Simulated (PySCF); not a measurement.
Cubic BN was calculated with G0W0@PBE0 (PySCF, GTH pseudopotentials, Gaussian basis, analytic continuation).

The same calculation (at the measured cell, 5.910 Å³/atom) with different numerical settings; throughout: k mesh 2×2×2:

```json
[
 {"run": "1", "basis": "DZ", "gap over the k-points evaluated (eV)": "5.979", "rough time": "3 core-min"},
 {"run": "2", "basis": "TZ", "gap over the k-points evaluated (eV)": "5.923", "rough time": "6 core-min"},
 {"run": "3", "basis": "QZ", "gap over the k-points evaluated (eV)": "6.000", "rough time": "30 core-min"}
]
```

In the column gap over the k-points evaluated (eV) the first row differs from the last by -0.021 and the next to last by -0.077.

The last row is no converged limit: other settings stay fixed.
